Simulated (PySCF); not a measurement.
# 3-pentanol: a tour of settings, part 2 of 2

PySCF 2.14.0. Atoms count from 0. Earlier steps stand in the parts before.

## 6. Indirect couplings: LC-wPBE/def2-SVPD

The job: settings as JSON, then the geometry in Å.

```
{"job": {"kind": "j", "xc": "LC-wPBE", "basis": "def2-SVPD", "scf": {"max_cycle": 97}}, "charge": -2, "multiplicity": 1}
C      2.492380     0.474588    -0.205707
C      1.211191    -0.217765    -0.654986
C      0.003561     0.218146     0.187375
O      0.194649    -0.086278     1.552072
C     -1.293669    -0.406826    -0.346553
C     -2.516458     0.095496     0.412227
H      3.349606     0.087540    -0.751435
H      2.651805     0.314924     0.857957
H      2.424112     1.545488    -0.381073
H      1.014057     0.011763    -1.703475
H      1.328373    -1.302075    -0.565614
H     -0.082107     1.309870     0.160930
H      0.282786    -1.043116     1.636824
H     -1.391493    -0.169324    -1.407208
H     -1.224091    -1.494846    -0.251596
H     -2.653657     1.161389     0.245820
H     -2.386889    -0.067667     1.479524
H     -3.412915    -0.424988     0.083273
```

Level: LC-wPBE/def2-SVPD indirect spin-spin coupling, non-relativistic, gas phase.

Log:

```text
final grid: 131712 points
cycle   1  E = -272.1785456062  dE =  1.145e+00  |g| = 7.730e-01  |ddm| = 3.036e+01
cycle   2  E = -272.1644395087  dE =  1.411e-02  |g| = 9.966e-01  |ddm| = 9.017e+01
cycle   3  E = -272.3601604981  dE = -1.957e-01  |g| = 8.162e-02  |ddm| = 1.718e+01
cycle   4  E = -272.3646436868  dE = -4.483e-03  |g| = 4.674e-02  |ddm| = 1.642e+01
cycle   5  E = -272.3660864237  dE = -1.443e-03  |g| = 1.590e-02  |ddm| = 1.011e+01
cycle   6  E = -272.3666322280  dE = -5.458e-04  |g| = 7.374e-03  |ddm| = 9.089e+00
cycle   7  E = -272.3667615565  dE = -1.293e-04  |g| = 3.395e-03  |ddm| = 5.069e+00
cycle   8  E = -272.3667804145  dE = -1.886e-05  |g| = 1.496e-03  |ddm| = 1.751e+00
cycle   9  E = -272.3667842551  dE = -3.841e-06  |g| = 5.889e-04  |ddm| = 6.426e-01
cycle  10  E = -272.3667852146  dE = -9.595e-07  |g| = 2.492e-04  |ddm| = 3.857e-01
cycle  11  E = -272.3667854193  dE = -2.047e-07  |g| = 1.787e-04  |ddm| = 2.519e-01
cycle  12  E = -272.3667855508  dE = -1.314e-07  |g| = 1.158e-04  |ddm| = 2.444e-01
cycle  13  E = -272.3667856338  dE = -8.309e-08  |g| = 4.622e-05  |ddm| = 3.293e-01
cycle  14  E = -272.3667856462  dE = -1.233e-08  |g| = 2.345e-05  |ddm| = 1.246e-01
cycle  15  E = -272.3667856475  dE = -1.366e-09  |g| = 9.956e-06  |ddm| = 6.416e-02
cycle  16  E = -272.3667856475  dE =  2.274e-11  |g| = 3.904e-06  |ddm| = 2.714e-03
converged SCF energy = -272.3667856475

Indirect spin-spin couplings (Hz)
  i      j    bonds     total        FC       PSO       DSO        SD
  0 C    1 C    1     88.890    88.732    -0.034     0.192         -
  0 C    2 C    2      3.155     3.201    -0.081     0.035         -
  0 C    3 O    3    -24.991   -25.026     0.041    -0.006         -
  0 C    4 C    3    -24.088   -24.056     0.025    -0.057         -
  0 C    5 C    4    -28.632   -28.657     0.076    -0.051         -
  0 C    6 H    1    142.122   140.329     1.125     0.667         -
  0 C    7 H    1    151.102   149.509     0.881     0.711         -
  0 C    8 H    1    142.500   140.662     1.135     0.703         -
  0 C    9 H    2     -6.922    -6.917     0.170    -0.175         -
  0 C   10 H    2     -5.844    -5.867     0.179    -0.156         -
  0 C   11 H    3     -4.767    -4.894     0.036     0.091         -
  0 C   12 H    4      0.443     0.478     0.099    -0.134         -
  0 C   13 H    4      1.824     1.840     0.176    -0.192         -
  0 C   14 H    4      4.248     4.303     0.170    -0.226         -
  0 C   16 H    5      0.459     0.479     0.162    -0.183         -
  0 C   17 H    5      2.185     2.239     0.180    -0.234         -
  1 C    2 C    1     71.183    71.436    -0.525     0.272         -
  1 C    3 O    2     28.130    27.866     0.266    -0.002         -
  1 C    4 C    2     28.358    28.792    -0.470     0.036         -
  1 C    5 C    3    -24.119   -24.087     0.025    -0.057         -
  1 C    6 H    2     -5.865    -6.084     0.375    -0.157         -
  1 C    7 H    2     -7.161    -7.144     0.090    -0.108         -
  1 C    8 H    2     -6.471    -6.388     0.047    -0.129         -
  1 C    9 H    1    148.267   146.481     0.831     0.956         -
  1 C   10 H    1    154.644   152.816     0.860     0.967         -
  1 C   11 H    2     -2.394    -2.301    -0.080    -0.013         -
  1 C   12 H    3      1.380     1.316     0.011     0.054         -
  1 C   13 H    3      0.586     0.478    -0.031     0.139         -
  1 C   14 H    3     -0.554    -0.652     0.005     0.093         -
  1 C   15 H    4      0.769     0.864     0.093    -0.188         -
  1 C   16 H    4      0.676     0.781     0.134    -0.239         -
  1 C   17 H    4      0.674     0.690     0.244    -0.260         -
  2 C    3 O    1     17.673    18.888    -1.079    -0.137         -
  2 C    4 C    1     71.246    71.498    -0.525     0.272         -
  2 C    5 C    2      3.145     3.192    -0.081     0.035         -
  2 C    6 H    3     10.356    10.436     0.275    -0.354         -
  2 C    7 H    3      2.583     2.591    -0.121     0.113         -
  2 C    8 H    3      2.130     2.165    -0.141     0.106         -
  2 C    9 H    2     -4.508    -4.700     0.126     0.065         -
  2 C   10 H    2     -8.994    -8.751    -0.306     0.063         -
  2 C   11 H    1    169.754   168.451     0.010     1.293         -
  2 C   12 H    2     -4.330    -4.092     0.123    -0.361         -
  2 C   13 H    2     -4.503    -4.695     0.126     0.066         -
  2 C   14 H    2     -8.998    -8.756    -0.305     0.063         -
  2 C   15 H    3      2.118     2.153    -0.140     0.105         -
  2 C   16 H    3      2.592     2.599    -0.121     0.114         -
  2 C   17 H    3     10.346    10.426     0.274    -0.354         -
  3 O    4 C    2     27.962    27.702     0.262    -0.002         -
  3 O    5 C    3    -25.018   -25.053     0.041    -0.006         -
  3 O    7 H    4      0.289     0.309     0.159    -0.179         -
  3 O    8 H    4      0.355     0.411    -0.113     0.056         -
  3 O    9 H    3     -7.498    -7.559    -0.206     0.268         -
  3 O   10 H    3     -1.051    -1.083     0.019     0.013         -
  3 O   11 H    2    -10.920   -10.235    -0.705     0.021         -
  3 O   12 H    1    -89.329   -79.949    -8.938    -0.441         -
  3 O   13 H    3     -7.501    -7.563    -0.206     0.268         -
  3 O   14 H    3     -1.051    -1.084     0.020     0.013         -
  3 O   15 H    4      0.355     0.413    -0.113     0.056         -
  3 O   16 H    4      0.282     0.303     0.159    -0.180         -
  4 C    5 C    1     89.025    88.868    -0.035     0.192         -
  4 C    6 H    4      0.673     0.688     0.244    -0.260         -
  4 C    7 H    4      0.677     0.782     0.135    -0.239         -
  4 C    8 H    4      0.772     0.867     0.093    -0.187         -
  4 C    9 H    3      0.588     0.480    -0.031     0.139         -
  4 C   10 H    3     -0.557    -0.655     0.005     0.093         -
  4 C   11 H    2     -2.391    -2.297    -0.080    -0.013         -
  4 C   12 H    3      1.317     1.255     0.014     0.048         -
  4 C   13 H    1    148.267   146.482     0.830     0.955         -
  4 C   14 H    1    154.656   152.830     0.860     0.967         -
  4 C   15 H    2     -6.461    -6.379     0.048    -0.130         -
  4 C   16 H    2     -7.192    -7.175     0.089    -0.106         -
  4 C   17 H    2     -5.869    -6.087     0.374    -0.156         -
  5 C    6 H    5      2.185     2.239     0.180    -0.234         -
  5 C    7 H    5      0.460     0.480     0.162    -0.183         -
  5 C    9 H    4      1.825     1.842     0.175    -0.192         -
  5 C   10 H    4      4.254     4.309     0.170    -0.226         -
  5 C   11 H    3     -4.742    -4.869     0.036     0.091         -
  5 C   12 H    4      0.439     0.476     0.103    -0.139         -
  5 C   13 H    2     -6.924    -6.919     0.171    -0.176         -
  5 C   14 H    2     -5.871    -5.894     0.179    -0.156         -
  5 C   15 H    1    142.597   140.760     1.135     0.702         -
  5 C   16 H    1    151.057   149.466     0.881     0.711         -
  5 C   17 H    1    142.075   140.281     1.126     0.667         -
  6 H    7 H    2    -13.512   -13.091     2.163    -2.585         -
  6 H    8 H    2    -12.985   -12.595     2.236    -2.626         -
  6 H    9 H    3      2.245     2.360     0.453    -0.568         -
  6 H   10 H    3      3.015     3.003     0.257    -0.244         -
  6 H   11 H    4     -0.492    -0.096     1.055    -1.451         -
  6 H   12 H    5     -0.189     0.071     0.683    -0.943         -
  6 H   14 H    5     -0.296    -0.115     0.642    -0.822         -
  6 H   15 H    6     -0.220    -0.022     0.606    -0.805         -
  6 H   16 H    6     -0.259    -0.037     0.674    -0.897         -
  6 H   17 H    6     -0.165     0.024     0.687    -0.876         -
  7 H    8 H    2    -13.896   -13.536     2.049    -2.408         -
  7 H    9 H    3      9.889    10.641     1.998    -2.751         -
  7 H   10 H    3      2.258     2.442     0.267    -0.450         -
  7 H   11 H    4     -0.235    -0.202     0.093    -0.126         -
  7 H   13 H    5     -0.355    -0.060     0.847    -1.142         -
  7 H   14 H    5     -0.257    -0.050     0.533    -0.740         -
  7 H   15 H    6     -0.165    -0.017     0.463    -0.611         -
  7 H   17 H    6     -0.259    -0.037     0.674    -0.897         -
  8 H    9 H    3      3.385     3.506     0.154    -0.275         -
  8 H   10 H    3      9.654    10.386     2.016    -2.748         -
  8 H   11 H    4      0.324    -0.112    -1.110     1.546         -
  8 H   12 H    5     -0.494    -0.041     1.152    -1.606         -
  8 H   14 H    5     -0.253     0.033     0.866    -1.152         -
  8 H   16 H    6     -0.165    -0.016     0.463    -0.611         -
  8 H   17 H    6     -0.220    -0.021     0.606    -0.805         -
  9 H   10 H    2    -13.974   -13.847     1.815    -1.942         -
  9 H   11 H    3      1.342     1.346     0.187    -0.192         -
  9 H   12 H    4     -1.054    -0.482     1.187    -1.759         -
  9 H   13 H    4      0.929     0.384    -1.331     1.875         -
  9 H   16 H    5     -0.355    -0.060     0.847    -1.142         -
 10 H   11 H    3      7.578     8.366     1.856    -2.643         -
 10 H   12 H    4      0.488    -0.057    -1.419     1.964         -
 10 H   14 H    4      0.279    -0.117    -1.157     1.553         -
 10 H   15 H    5     -0.253     0.033     0.867    -1.152         -
 10 H   16 H    5     -0.256    -0.050     0.532    -0.739         -
 10 H   17 H    5     -0.296    -0.116     0.641    -0.821         -
 11 H   12 H    3      8.901     9.984     3.250    -4.332         -
 11 H   13 H    3      1.340     1.344     0.187    -0.191         -
 11 H   14 H    3      7.583     8.370     1.855    -2.643         -
 11 H   15 H    4      0.322    -0.112    -1.106     1.540         -
 11 H   16 H    4     -0.234    -0.201     0.093    -0.126         -
 11 H   17 H    4     -0.493    -0.097     1.056    -1.451         -
 12 H   13 H    4     -1.052    -0.479     1.189    -1.761         -
 12 H   14 H    4      0.484    -0.055    -1.401     1.939         -
 12 H   15 H    5     -0.497    -0.042     1.159    -1.615         -
 12 H   17 H    5     -0.192     0.071     0.690    -0.953         -
 13 H   14 H    2    -13.966   -13.838     1.814    -1.942         -
 13 H   15 H    3      3.384     3.506     0.156    -0.278         -
 13 H   16 H    3      9.877    10.630     1.997    -2.750         -
 13 H   17 H    3      2.232     2.348     0.455    -0.571         -
 14 H   15 H    3      9.655    10.387     2.015    -2.747         -
 14 H   16 H    3      2.256     2.438     0.264    -0.445         -
 14 H   17 H    3      3.026     3.013     0.254    -0.242         -
 15 H   16 H    2    -13.878   -13.517     2.049    -2.411         -
 15 H   17 H    2    -12.989   -12.600     2.234    -2.623         -
 16 H   17 H    2    -13.512   -13.090     2.162    -2.584         -
```

It took 2 min on 1 thread of Arm Neoverse N1, shared host; peak memory 0.9 GiB.

Its HOMO lies at 5.40 eV, against -7.67 eV in step 2 (PBE0/pcSseg-1); above zero, the added electrons are held by the basis alone.

## 7. Run by run: NMR shifts

Shifts (ppm) of some atoms, chosen among heavy atoms and hydrogens apart, means over like atoms, with basis size and wall time:

```tsv
run	C2	C1	C0	H11	H9	H12	O3	functions	time
PBE0/pcSseg-1	78.3	38.3	13.3	3.03	1.51	-1.21	55.5	162	31 s
OLYP/6-31G	74.8	37.1	14.9	3.67	1.83	-1.62	42.3	78	18 s
wB97X-D/def2-SVP	73.7	35.5	12.7	3.10	1.41	-1.29	44.9	144	29 s
```

## 8. Results

What follows sums up all 2 parts.

| quantity | value |
| --- | --- |
| 13C shifts against TMS (PBE0/pcSseg-1, means over atoms taken as alike) | 78.3, 38.3, 13.3 ppm |
| 1H shifts against TMS (PBE0/pcSseg-1, means over atoms taken as alike) | 3.03, 1.51, 1.21, 0.93, -1.21 ppm |
| 17O shifts against H2O (PBE0/pcSseg-1) | 55.5 ppm |
| range of the shift of O3 | 42.3 to 55.5 ppm |
| property runs in this session | 5, of which 0 failed and 2 gave unsound results |

Single values in the summary come from the first sound run of each kind (PBE0/pcSseg-1), which need not be the best level. H11 (hydrogen on an sp3 CH bonded to O) lies farthest downfield among hydrogen, at 3.03 ppm; its carbon carries O, an electronegative neighbour. At PBE0/pcSseg-1: The largest span, 160 ppm, is at O3, where the paramagnetic term is -110 ppm. Across the 3 runs the shift of O3 moves most, between 42.3 (OLYP/6-31G) and 55.5 ppm (PBE0/pcSseg-1).
